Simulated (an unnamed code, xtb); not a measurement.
# C4H12N+: 9 structures ranked

9 gas-phase structures of C4H12N+, found in a search over its isomers (lower ones may exist). Each was relaxed with GFN2-xTB; where two conformers were screened, the lower at r2SCAN-D4/def2-SVP is listed:

A. `CC[C@H](C)[NH3+]`, a singlet
B. `CC[NH+](C)C`, a singlet
C. `CCC[NH2+]C`, a singlet
D. `CC[NH2+]CC`, a singlet
E. `C[NH2+]C(C)C`, a singlet
F. `CC(C)(C)[NH3+]`, a singlet
G. `CC(C)C[NH3+]`, a singlet
H. `CCCC[NH3+]`, a singlet
I. `C[N+](C)(C)C`, a singlet

**Question.** Estimate their order in r2SCAN-D4/def2-SVP energy at these geometries, lowest first.

**Answer.** Calculated order at r2SCAN-D4/def2-SVP: F (0.0), A (18.8), D (25.8), E (26.2), G (33.1), H (38.9), C (40.6), B (48.1), I (66.3) kJ/mol. Less than 1 kcal/mol parts D and E; H and C, so the order within those pairs means little.

Energies above the lowest of each column, in kJ/mol; the last columns are at PBE0-D3(BJ)/def2-SVP geometries and were run for some of them only (a dash: not run or not comparable):

```csv
structure,GFN2-xTB,HF/STO-3G,r2SCAN-D4/def2-SVP,PBE0-D3(BJ)/def2-SVP,CCSD(T)/def2-SVP + ΔMP2/def2-TZVPP
F,26.2,3.4,0.0,0.0,0.0
A,48.3,19.5,18.8,14.3,17.9
D,35.0,0.0,25.8,21.4,24.0
E,33.8,8.3,26.2,22.8,–
G,63.7,35.5,33.1,–,–
H,72.1,36.3,38.9,–,–
C,47.4,20.5,40.6,–,–
B,24.8,16.6,48.1,–,–
I,0.0,27.9,66.3,–,–
```

CCSD(T)/def2-SVP + ΔMP2/def2-TZVPP puts F lowest of those it was run on; GFN2-xTB picks I, HF/STO-3G picks D. Flexible structures stand in one conformer each, not always the lowest. Frequencies (PBE0-D3(BJ)/def2-SVP) were run for A, D, F alone. ΔMP2 is the change of the MP2 energy from the smaller to the larger basis.

Over these structures GFN2-xTB departs from r2SCAN-D4/def2-SVP by 22.5 kJ/mol on average once a common shift is removed. The r2SCAN-D4/def2-SVP energy: about 2 s on a shared host (unnamed code).

Hardware for the timed runs behind this: 2 threads of Intel Xeon Platinum 8488C (Sapphire Rapids). The machines were shared, and the unnamed code was a development build.
